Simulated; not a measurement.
CaCO₃ (R-3c, No. 167) was calculated with rVV10 (PAW).

Numerical settings: plane-wave cutoff 520 eV, 8×8×8 k mesh, Fermi–Dirac smearing 0.01 eV, scalar-relativistic PAW data made under PBE.

Results at a series of volumes:

| V (Å³/atom) | E − E_lowest (meV/atom) | P (GPa) |
|---|---|---|
| 11.903 | 5.16 | 3.47 |
| 12.151 | 1.24 | 1.65 |
| 12.399 | 0.00 | -0.01 |
| 12.647 | 1.18 | -1.48 |
| 12.895 | 4.52 | -2.81 |

Q: What bulk modulus B0 and pressure derivative B′ does a third-order Birch–Murnaghan fit give?

A: V0 = 12.398 Å³/atom, B0 = 77.9 GPa, B′ = 4.3 (fit to the energies at full precision).

Shape and atoms are relaxed at each volume.

Note: the bulk modulus comes from volumes at which shape and atoms were relaxed.

The computed numbers hold no vibrational or temperature effects.

It cost roughly 9 core-minutes of CPU time.

The program is an electronic-structure code.
